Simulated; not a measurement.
## Which isomer of C2H6Si+ gives these data?

These gas-phase data were calculated for one isomer of C2H6Si+ at B3LYP-D3(BJ)/def2-SVP (harmonic, unscaled wavenumbers; equilibrium rotational constants with average atomic masses):

```
rotational constants            : 36.7, 4.965, 4.492 GHz
all wavenumbers above 1500 cm⁻¹ : 3155, 3139, 3007, 2968, 2354, 2301
```

Candidates:

(1) the doublet with the links of `C[CH][SiH2+]`
(2) the doublet with the links of `[CH2][SiH+]C`

Problem. Which structure fits?

Solution. Candidate (1). 2 modes lie between 2000 and 2380 cm⁻¹, one for each Si–H bond, while (2) has 1.

The same quantities for all candidates:

|  | rotational constants (GHz) | wavenumbers above 1500 cm⁻¹ | E above the lowest, B3LYP-D3(BJ)/def2-SVP (kcal/mol) |
| --- | --- | --- | --- |
| (1) | 36.7, 4.965, 4.492 | 3155, 3139, 3007, 2968, 2354, 2301 | 6.9 |
| (2) | 25.44, 6.009, 5.013 | 3239, 3153, 3128, 3085, 3011, 2319 | 0.0 |

Each candidate is one conformer. Open shells are spin-unrestricted. Programs: an electronic-structure code.

Run times: 4 timed runs behind this (inputs of 9 atoms) took 68 s to 4.8 min of wall time each, on one thread of Intel Xeon at 2.5 GHz (Skylake/Cascade Lake). The hosts were shared with other jobs. The program was a development build.
